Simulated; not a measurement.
`C=CCOCF` + NH₃ → `C=CCN` + `OCF`  (substitution at a C–O bond)

Program: an electronic-structure code. Geometries: PBE0-D4/def2-TZVP. ΔE: electronic, gas phase. CCSD(T)/CBS is the MP2 limit (def2-TZVPP, def2-QZVPP) plus CCSD(T) − MP2 in def2-TZVPP, frozen cores. This one scheme is used for every species. DFT in def2-TZVPP. One conformer a species, not always the lowest.

```json
{"level": "PBE-D4", "ΔE (kJ/mol)": "5.6"}
{"level": "r2SCAN-D4", "ΔE (kJ/mol)": "9.1"}
```

(1) What does CCSD(T)/CBS give? (An estimate is asked.)

Largest T1 diagnostic among the species: 0.011.

Results:

(1) The calculation gave: +6.6 kJ/mol. The listed levels differ from it by -1.0, 2.5 kJ/mol.

CCSD(T)/CBS has its own doubt, a few kJ/mol and more with outer-core shells, so smaller differences from it don't rank the levels.

Wall times of runs on species here: CCSD(T)/def2-TZVPP single point (4 runs), 1.6 s to 7.5 min each. They ran on 2 to 4 threads of AMD EPYC 7R13 or Arm Neoverse V1 (where recorded). Some shared hosts; development build.
